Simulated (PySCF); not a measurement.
Li2 (SMILES [Li][Li]), singlet, geometry from GFN2-xTB (such geometries of metal compounds can be far from the true shape). Base run: PySCF with M062X/6-31G.

Geometry (Å):
```xyz
2

Li     0.0000     0.0000    -1.1496
Li     0.0000     0.0000     1.1496
```
All else is at PySCF's defaults.
Base energy -14.98892 Eh.

Each row names what was changed in the base input (with any setting that the change needs).

| change | ΔE vs base (eV) | <S^2> | SCF cycles | outcome |
|---|---|---|---|---|
| base | 0.00 | 0.000 | 6 | converged |
| reference = unrestricted | 0.00 | 0.000 | 6 | converged |
| charge = 1; multiplicity = 4; reference = restricted open-shell | - | - | 8 | not converged |
| charge = 2; multiplicity = 1 | [?] | 0.000 | 4 | converged |
| charge = 0; multiplicity = 3 | 1.59 | 2.000 | 6 | converged |
| charge = -1; multiplicity = 2 | 0.17 | 0.790 | 15 | converged |
| charge = 1; multiplicity = 2 | [?] | [?] | 7 | converged |
| charge = 0; multiplicity = 5 | 59.76 | 6.000 | 7 | converged |
| charge = 1; multiplicity = 4 | 65.50 | 3.750 | 7 | converged |

**Question.** What belongs in the gaps?

**Answer.** 
- charge = 2; multiplicity = 1, ΔE vs base (eV): 17.87
- charge = 1; multiplicity = 2, ΔE vs base (eV): 5.69
- charge = 1; multiplicity = 2, <S^2>: 0.750

Open shells are given as the SCF converged; they aren't shown to be the lowest states, and a large step between rows can be another state.

All states are at the same geometry, so the differences are vertical. Another spin state of an ion may lie lower. Anions depend strongly on diffuse functions, and one that lies above the neutral species isn't bound at this level. A row whose <S^2> is well above S(S+1) is a mixture of spin states.
